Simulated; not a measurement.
Job for the program: U-CCSD(T)/def2-TZVPP on CF, 2S+1 = 2, a spin state set in the input, which need not be the lowest, a point of a bond scan (R = 1.268 Å).

Input:
```yaml
crystal:
  periodic: [false, false, false]
  atoms:
    - {symbol: C, position_ang: [0.00000000, 0.00000000, 0.00000000]}
    - {symbol: F, position_ang: [0.00000000, 0.00000000, 1.26826000]}
basis:
  gaussian:
    orbitals: def2-TZVPP
magnetization: {spin_polarized: true, initial_magnetization: 1}
correlation: {method: ccsd_t, electrons: valence}
output: {orbitals: {seedname: ./end}}
```

It printed:

```
WARN dft: RAYON_NUM_THREADS=1 ignored (pool sized by the plan → 1); use --threads N
Functional definition: HF
integrals: 0.04 GiB planned
410 factors; integrals over basis functions are off by at most 7.3e-4 eV
mean field: 0.09 GiB planned
mean field evaluation 1: about -3733.3458 eV, gradient 1.3e1 eV
mean field evaluation 2: about -3733.3486 eV, gradient 1.3e1 eV
mean field evaluation 4: about -3734.2208 eV, gradient 2.5e0 eV
mean field evaluation 8: about -3734.2809 eV, gradient 1.2e-1 eV
mean field evaluation 16: about -3734.2665 eV, gradient 8.2e-1 eV
mean field evaluation 32: about -3733.9526 eV, gradient 2.2e0 eV
mean field -3734.28117991 eV, -137.2323021750 hartree, gradient 1.9e-6 eV, S^2 0.762113; 4 other end points of the search recorded, 0 dependent functions left out
2 core orbitals not correlated
reference -3734.28117991 eV, -137.2323021750 hartree; 6, 5 occupied and 54, 55 virtual orbitals, 410 factors
second order -9.50229207 eV of doubles, -0.00000000 eV of singles
coupled cluster: 0.16 GiB planned
cycle   1  -9.53162509 eV  change   -2.9e-2 eV  update   8.5e-2
cycle   2  -9.81752324 eV  change   -2.9e-1 eV  update   3.0e-2
cycle   3  -9.92512583 eV  change   -1.1e-1 eV  update   1.8e-2
cycle   4  -9.91485975 eV  change    1.0e-2 eV  update   4.0e-3
cycle   5  -9.91494017 eV  change   -8.0e-5 eV  update   1.4e-3
cycle   6  -9.91531097 eV  change   -3.7e-4 eV  update   3.9e-4
cycle   7  -9.91513741 eV  change    1.7e-4 eV  update   1.3e-4
cycle   8  -9.91514236 eV  change   -5.0e-6 eV  update   5.1e-5
cycle   9  -9.91514992 eV  change   -7.6e-6 eV  update   1.4e-5
cycle  10  -9.91514221 eV  change    7.7e-6 eV  update   5.2e-6
perturbative correction -0.34507785 eV, -0.0126813771 hartree
Total energy: -3744.54139997 eV, -137.6093583077 hartree
```

The run converged.

Cost: around 3 core-seconds (rough).
